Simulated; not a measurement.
Born–Oppenheimer molecular dynamics of ClH$_{4}$NSi (7 atoms, charge 0, multiplicity 1). It starts from a relaxed structure.

The calculation used RKS PBE/def2-SVP.

| Item | Value |
| --- | --- |
| ensemble | NVT, Langevin thermostat |
| time step | 1 fs |
| steps asked | 250 |
| set temperature | 400 K |
| friction | 0.005 /fs |
| seed | 454144 |

Frames 1 fs apart, positions in Å.

Velocities at 220 fs (Å/ps):

```
Si 0.54 1.80 2.27
Cl 2.41 -1.16 2.08
N -7.33 -0.29 -1.36
H -10.80 -20.11 20.31
H -29.81 -30.23 2.90
H 14.19 -6.80 14.70
H 3.01 -8.58 3.20
```

```xyz
7
Properties=species:S:1:pos:R:3 time_fs=220 energy_less_start_eV=0.483 T=272
Si -0.027 -0.695 0.680
Cl 0.742 0.429 2.255
N 1.005 -1.128 -0.674
H 1.469 -2.084 -0.882
H 1.587 -0.536 -1.283
H -1.084 0.100 -0.091
H -0.392 -1.947 1.190
7
Properties=species:S:1:pos:R:3 time_fs=221 energy_less_start_eV=0.437 T=322
Si -0.027 -0.693 0.682
Cl 0.744 0.428 2.257
N 0.998 -1.129 -0.676
H 1.452 -2.097 -0.856
H 1.555 -0.563 -1.280
H -1.070 0.093 -0.073
H -0.393 -1.964 1.197
7
Properties=species:S:1:pos:R:3 time_fs=222 energy_less_start_eV=0.352 T=422
Si -0.026 -0.691 0.682
Cl 0.747 0.426 2.259
N 0.991 -1.131 -0.677
H 1.424 -2.095 -0.819
H 1.525 -0.578 -1.284
H -1.058 0.089 -0.049
H -0.401 -1.994 1.212
7
Properties=species:S:1:pos:R:3 time_fs=223 energy_less_start_eV=0.253 T=516
Si -0.025 -0.690 0.683
Cl 0.749 0.425 2.261
N 0.984 -1.135 -0.678
H 1.387 -2.083 -0.774
H 1.505 -0.575 -1.300
H -1.052 0.087 -0.023
H -0.415 -2.032 1.231
7
Properties=species:S:1:pos:R:3 time_fs=224 energy_less_start_eV=0.220 T=508
Si -0.023 -0.689 0.683
Cl 0.752 0.423 2.263
N 0.977 -1.140 -0.678
H 1.347 -2.067 -0.726
H 1.491 -0.559 -1.326
H -1.054 0.088 0.005
H -0.432 -2.067 1.250
7
Properties=species:S:1:pos:R:3 time_fs=225 energy_less_start_eV=0.276 T=436
Si -0.022 -0.689 0.682
Cl 0.754 0.422 2.266
N 0.972 -1.146 -0.677
H 1.313 -2.060 -0.678
H 1.480 -0.539 -1.353
H -1.063 0.094 0.035
H -0.448 -2.095 1.265
7
Properties=species:S:1:pos:R:3 time_fs=226 energy_less_start_eV=0.312 T=396
Si -0.020 -0.689 0.682
Cl 0.757 0.420 2.268
N 0.965 -1.151 -0.677
H 1.290 -2.073 -0.632
H 1.466 -0.523 -1.373
H -1.080 0.104 0.066
H -0.461 -2.109 1.276
7
Properties=species:S:1:pos:R:3 time_fs=227 energy_less_start_eV=0.288 T=405
Si -0.018 -0.690 0.681
Cl 0.760 0.418 2.269
N 0.958 -1.154 -0.677
H 1.276 -2.104 -0.586
H 1.445 -0.519 -1.382
H -1.102 0.120 0.097
H -0.472 -2.111 1.281
7
Properties=species:S:1:pos:R:3 time_fs=228 energy_less_start_eV=0.267 T=407
Si -0.017 -0.691 0.680
Cl 0.763 0.417 2.271
N 0.951 -1.155 -0.677
H 1.266 -2.139 -0.545
H 1.416 -0.527 -1.377
H -1.129 0.140 0.125
H -0.479 -2.101 1.278
7
Properties=species:S:1:pos:R:3 time_fs=229 energy_less_start_eV=0.281 T=401
Si -0.016 -0.692 0.680
Cl 0.765 0.416 2.273
N 0.945 -1.157 -0.677
H 1.259 -2.167 -0.509
H 1.383 -0.544 -1.365
H -1.156 0.160 0.153
H -0.483 -2.078 1.270
7
Properties=species:S:1:pos:R:3 time_fs=230 energy_less_start_eV=0.319 T=356
Si -0.015 -0.694 0.679
Cl 0.769 0.415 2.275
N 0.939 -1.160 -0.676
H 1.257 -2.177 -0.480
H 1.352 -0.566 -1.353
H -1.180 0.177 0.181
H -0.482 -2.046 1.257
7
Properties=species:S:1:pos:R:3 time_fs=231 energy_less_start_eV=0.324 T=389
Si -0.015 -0.696 0.677
Cl 0.773 0.414 2.277
N 0.931 -1.165 -0.674
H 1.254 -2.167 -0.462
H 1.331 -0.586 -1.353
H -1.200 0.190 0.211
H -0.480 -2.007 1.240
```

Of the whole run (250 fs, mean temperature of the second half 454 K): The mean temperature of the second half is 14 % above the set value. A run of 0.25 ps of so small a system gives no equilibrium averages.

Run time: 6.4 min on 1 thread of Arm Neoverse V1 (shared host), peak memory 0.12 GiB.
